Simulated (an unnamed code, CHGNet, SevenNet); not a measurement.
Chalcopyrite ZnSnAs₂: properties by level of theory

```json
[
 {"level (code)": "CHGNet 0.3.0 (CHGNet)", "lattice parameter a (Å)": "5.937", "c axis length (Å)": "[?]"},
 {"level (code)": "SevenNet-l3i5 (SevenNet)", "lattice parameter a (Å)": "5.933", "c axis length (Å)": "11.998"},
 {"level (code)": "PBE (unnamed code)", "lattice parameter a (Å)": "5.937", "c axis length (Å)": "[?]"},
 {"level (code)": "PBEsol (unnamed code)", "lattice parameter a (Å)": "5.838", "c axis length (Å)": "11.740"},
 {"level (code)": "HSE06 (unnamed code)", "lattice parameter a (Å)": "5.885", "c axis length (Å)": "11.789"}
]
```

**Question.** Some entries are withheld; supply them.

**Answer.** 
- CHGNet 0.3.0 (CHGNet), c axis length (Å): 12.019
- PBE (unnamed code), c axis length (Å): 11.926

The unnamed code's density-functional and Hartree–Fock values are scalar-relativistic unless marked +SOC, with PAW data made under PBE.

Static lattice: no zero-point or thermal effects.
